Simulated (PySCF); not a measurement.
Molecule: SMILES F[C@H]1CS1, C₂H₃FS.

Geometry:
```csv
atom,x (Å),y (Å),z (Å)
F1,-1.581,0.354,-0.796
C2,-0.735,-0.129,0.133
C3,0.705,-0.095,-0.167
S4,0.173,1.043,1.147
H5,-1.170,-0.988,0.656
H6,0.989,0.383,-1.111
H7,1.336,-0.937,0.136
```

Spin–spin couplings on one PBE0-D3(BJ)/def2-SVP geometry, PySCF, gas phase, non-relativistic, equivalent pairs averaged; isotopes $^{13}$C, $^{1}$H, $^{19}$F, $^{33}$S; basis pcJ-1.

How do the couplings (Hz) change with the functional? Times are CPU seconds on shared hosts with different chips, so compare them loosely.

## Answers


```
functional  functions  $^{1}J$(C2,H5)  $^{1}J$(F1,C2)  $^{1}J$(C3,H7)  $^{1}J$(C3,H6)  $^{1}J$(C2,C3)  $^{1}J$(C2,S4)  $^{1}J$(C3,S4)  core-s
        HF        142           256.0          -218.8           215.0           214.7            64.2           -10.5            -7.6      15
       LDA        142           174.1          -361.3           139.9           139.8            19.1           -18.5           -11.0     7.4
       PBE        142           202.3          -373.8           164.3           164.7            27.6           -18.4           -11.4      12
       KT2        142           220.8          -376.1           176.5           177.1            18.5           -15.7            -9.0      14
     B3LYP        142           218.0          -343.6           179.2           179.5            33.8           -17.4           -10.9     6.3
      PBE0        142           207.6          -336.9           169.9           169.7            32.5           -17.0           -10.8      18
     B97-2        142           199.4          -328.1           163.0           162.7            31.1           -14.7            -9.1      16
 BHandHLYP        142           231.1          -296.9           191.8           191.5            42.5           -15.4            -9.9      15
 CAM-B3LYP        142           214.7          -324.3           176.6           176.4            34.1           -17.6           -11.2      28
```
